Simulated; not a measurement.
PBE against CCSD(T) for methane. Each level is taken at its own relaxed geometries (where no basis is named, def2-TZVP; correlated levels with the program's default frozen cores; DFT functionals carry a dispersion term only where D3 is named; B3LYP without a tag has the VWN-RPA local term).

The structure compared is the lowest at CCSD(T) among those that both levels reach and that pass the checks made (modes over 15 cm⁻¹, clear bonding, no singlet with degenerate open orbitals and, where defined, T1 under 0.022 for singlets or 0.03 for open shells and <S²> within 0.1 of the pure value). Its geometry at CCSD(T):

```xyz
5

C      0.0000     0.0000     0.0000
H     -0.7303    -0.2798    -0.7609
H      0.1272     1.0838     0.0010
H     -0.3527    -0.3257     0.9799
H      0.9559    -0.4782    -0.2199
```
Charge 0, spin multiplicity 1.

```json
[
 {"quantity": "mean C–H bond of the singlet (Å)", "B3LYP/6-31G*": "1.093", "LDA/6-31G*": "1.101", "PBE": "?", "r2SCAN": "1.089", "B3LYP (VWN5)": "1.090", "PBE0": "1.090", "CCSD(T)": "1.091"},
 {"quantity": "highest mode of the singlet (cm⁻¹)", "B3LYP/6-31G*": "3163", "LDA/6-31G*": "3120", "PBE": "?", "r2SCAN": "3156", "B3LYP (VWN5)": "3132", "PBE0": "3168", "CCSD(T)": "3150"},
 {"quantity": "harmonic zero-point energy of the singlet (kcal/mol)", "B3LYP/6-31G*": "28.37", "LDA/6-31G*": "27.56", "PBE": "?", "r2SCAN": "28.02", "B3LYP (VWN5)": "27.96", "PBE0": "28.07", "CCSD(T)": "28.14"}
]
```

### Question
Estimate the withheld PBE values from the levels shown.

### Answer

- mean C–H bond of the singlet (Å), PBE: 1.096
- highest mode of the singlet (cm⁻¹), PBE: 3089
- harmonic zero-point energy of the singlet (kcal/mol), PBE: 27.33

PBE − CCSD(T): mean C–H bond of the singlet (Å) +0.005; highest mode of the singlet (cm⁻¹) -60; harmonic zero-point energy of the singlet (kcal/mol) -0.81.

Singlets are unrestricted at B3LYP/6-31G*, LDA/6-31G*, PBE, r2SCAN, B3LYP (VWN5), PBE0, CCSD(T). CCSD(T) started from a stationary point reached with PBE0/def2-TZVP. Only some starts were tried; other isomers or loose complexes may lie lower. Multiplicity 3 is left out (a mode under 15 cm⁻¹ at CCSD(T)). Multiplicity 5 is left out (unconverged or unlike at the two levels, or too high above the lowest end found). Modes are matched by rank, not by symmetry. 

CCSD(T) is a level with limits of its own, so these are differences from it and not errors. Differences are taken before rounding.
Bonds are judged by distance (1.2 times the sum of covalent radii, 1.32 for bridging hydrogen, 1.5 where pieces are held stiffly; atoms across a flat four-ring of two O, N, S or halogen bridges, and doubly bridged s-block atoms, are not joined).
